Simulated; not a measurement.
System: cubic perovskite KNbO₃ (cubic high-temperature phase). Method: r²SCAN (PAW).

Run with plane-wave cutoff 560 eV, 8×8×8 k mesh, Fermi–Dirac smearing 0.01 eV, no spin polarisation, scalar-relativistic PAW data made under PBE.

The cell is scaled about its equilibrium volume:

| V (Å³/atom) | P (GPa) | direct gap at Γ (eV) | smallest gap on the k mesh (eV) |
|---|---|---|---|
| 11.998 | 13.86 | 2.751 | 2.094 |
| 12.253 | 8.73 | 2.713 | 2.045 |
| 12.509 | 4.13 | 2.673 | 1.996 |
| 12.764 | 0.00 | 2.630 | 1.948 |
| 13.019 | -3.70 | 2.585 | 1.900 |
| 13.274 | -7.01 | 2.539 | 1.852 |
| 13.530 | -9.98 | 2.492 | 1.806 |

The fundamental gap (1.95 eV at the equilibrium volume, with added k points) lies elsewhere than Γ–Γ.

Note: the relaxation could not lower the start's symmetry, so the cell can be a saddle point above a distorted one.

Spin–orbit coupling is not included.
